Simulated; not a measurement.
Born–Oppenheimer molecular dynamics of BH6P (8 atoms, charge 0, multiplicity 1). It starts at the highest image of a converged band. Of that band: Neighbouring images differ by up to 1.5 eV, so the band resolves the path poorly. A vibrational analysis at the climbing image gives one clearly imaginary mode, 1377i cm⁻¹: a first-order saddle point.

Method: RHF/6-31G*.

```json
{
  "ensemble": "NVE (velocity Verlet)",
  "time step": "0.5 fs",
  "steps asked": "200",
  "starting velocities drawn for": "300 K",
  "seed": "7672"
}
```

First frame:

```xyz
8
Properties=species:S:1:pos:R:3
B -0.042 -0.283 0.191
H 0.101 0.398 1.243
H 0.915 -0.115 -0.486
H -1.177 -0.141 -0.126
P -0.063 -2.365 0.808
H -0.280 -2.649 -0.542
H 1.321 -2.583 0.777
H 0.123 -0.685 1.377
```

Problem. What does the run give?

Solution. The run went to its last step.

```
steps done                                               : 200
time covered                                             : 100 fs
mean temperature over the second half                    : 2187 K
spread of the potential energy over the second half      : 11.3 meV per atom
mean potential energy of the second half above the start : -182.9 meV per atom
```

The conserved energy stayed within 0.25 meV per atom of its start (net change 0.11 meV per atom), so the integration is sound. The kinetic energy rose, since the run started high on the potential surface and went downhill. It ends in pieces (BH3 + H3P), so much of that is their flight and rotation, not heat. A run of 0.1 ps of so small a system gives no equilibrium averages. The orbitals stay closed-shell, which can raise the energy where a bond breaks towards radicals; this wasn't checked here.

Problem. What happens to the structure?

Solution. Between its relaxed ends the band would form B1–P5, H2–H8 and break B1–H2, P5–H8. These pairs go: B1–P5 2.17 → 6.46 Å, H2–H8 1.09 → 6.40 Å, B1–H2 1.26 → 1.20 Å, P5–H8 1.78 → 1.49 Å. In the last frame they stand as before the step (other bonds may differ from the relaxed reactants and products). Also parted: B1–H8 1.26 → 7.15 Å. It ends as BH3 + H3P. Pairs count as bonded within 1.25 times the sum of covalent radii (0.12 Å more for H–H). The details hang on the random start.

Problem. How do temperature and energy run in time?

Solution. 
| time (fs) | T (K) | potential energy less start (eV) | conserved less start (meV/atom) |
| --- | --- | --- | --- |
| 0 | 300 | 0.000 | 0.00 |
| 8 | 590 | -0.225 | 0.03 |
| 16 | 1174 | -0.679 | -0.09 |
| 24 | 1566 | -0.982 | -0.09 |
| 32 | 1822 | -1.179 | 0.12 |
| 40 | 2060 | -1.363 | 0.18 |
| 48 | 2142 | -1.428 | 0.09 |
| 56 | 2186 | -1.463 | -0.03 |
| 64 | 2328 | -1.573 | -0.10 |
| 72 | 1991 | -1.310 | 0.18 |
| 80 | 2227 | -1.494 | 0.03 |
| 88 | 2292 | -1.545 | -0.05 |
| 96 | 2212 | -1.483 | -0.02 |

The run took 86 s on 1 thread of Arm Neoverse V1, on a shared host, peak memory 0.078 GiB.
